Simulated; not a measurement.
Input file:

```yaml
crystal:
  periodic: [false, false, false]
  atoms:
    - {symbol: N, position_ang: [0.000000, -0.487998, 1.045953]}
    - {symbol: Mg, position_ang: [0.000000, 0.259081, -0.650651]}
    - {symbol: H, position_ang: [0.000000, 0.534019, 1.154557]}
basis:
  gaussian: {orbitals: 6-31G}
correlation: {method: fci, electrons: outside_noble_gas}
```

```sh
$ dft run in.yaml --threads 1 --pin off --events-out ev --progress --plain --max-ram 2393MiB
```

Output:

```
521 factors; integrals over basis functions are off by at most 1.6e-7 eV
mean field evaluation 1: about -6916.6388 eV, gradient 4.7e1 eV
mean field evaluation 2: about -6916.6529 eV, gradient 4.7e1 eV
mean field evaluation 4: about -6923.0543 eV, gradient 5.1e0 eV
mean field evaluation 8: about -6923.3283 eV, gradient 5.2e-2 eV
mean field evaluation 16: about -6920.9501 eV, gradient 1.4e-1 eV
mean field evaluation 32: about -6922.0137 eV, gradient 1.2e1 eV
mean field -6923.32786186 eV, -254.4276061231 hartree, gradient 3.0e-6 eV, S^2 0.000000; 7 other end points of the search recorded, 0 dependent functions left out; unrestricted orbitals would lower it
mean field evaluation 64: about -6925.2499 eV, gradient 8.6e-2 eV
determinant -6923.32786186 eV, -254.4276061231 hartree, with singles and doubles -6928.36472116 eV, -254.6127072883 hartree
determinant -6920.94853577 eV, -254.3401675022 hartree, with singles and doubles -6924.38686268 eV, -254.4665236856 hartree
unrestricted determinant -6925.25005111 eV, -254.4982452751 hartree, S^2 1.0070
6 core orbitals not correlated: weight in the atoms' cores, before any rotation towards them, 1.000 or more for the frozen orbitals, at most 0.000 for the correlated occupied ones
reference -6923.32786186 eV, -254.4276061231 hartree; 4, 4 occupied and 14, 14 virtual orbitals, 521 factors
state -6928.69285326 eV, -254.6247659204 hartree
Total energy: -6928.69285326 eV, -254.6247659204 hartree
```

Natural occupations: 1.9801 1.9505 1.9154 1.6913 0.2937 0.0752 0.0399 0.0196 0.0095 0.0085 0.0068 0.0038 0.0015 0.0013 0.0011 0.0011 0.0004 0.0002.

Ran on 1 thread of Arm Neoverse V1, shared host: 31 s wall, 0.47 GiB peak host memory.
